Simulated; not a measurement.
Rock-salt SnTe (cubic form, which distorts at low temperature) was calculated with PBE0 (plane waves, PAW).

Settings: plane-wave cutoff 520 eV, 8×8×8 k mesh, scalar-relativistic PAW data made under PBE.

Computed at the level's own relaxed cell.

Hill averages of the elastic tensor: K = 44.8 GPa, G = 30.7 GPa. Volume 32.250 Å³/atom, mean atomic mass 123.155 u.

Q: Work out the density, the sound velocities of a polycrystal and the elastic Debye temperature at this level.

A: ρ = 1.66054 × 123.155/32.250 = 6.341 g/cm³. v_l = √[(K + 4G/3)/ρ] = 3.677 km/s and v_t = √(G/ρ) = 2.200 km/s. The mean follows from 3/v_m³ = 1/v_l³ + 2/v_t³: v_m = 2.434 km/s. Θ_D = (ħ/k_B) v_m (6π²/V)^(1/3) = 76.38 K Å s/km × 2.434 × 1.2245 Å⁻¹ = 228 K, counting all atoms of the cell.

Note: symmetry holds this phase in the static calculation, where it need not be a minimum; the run passed through a metallic state, so it can have ended on another state than the lowest.
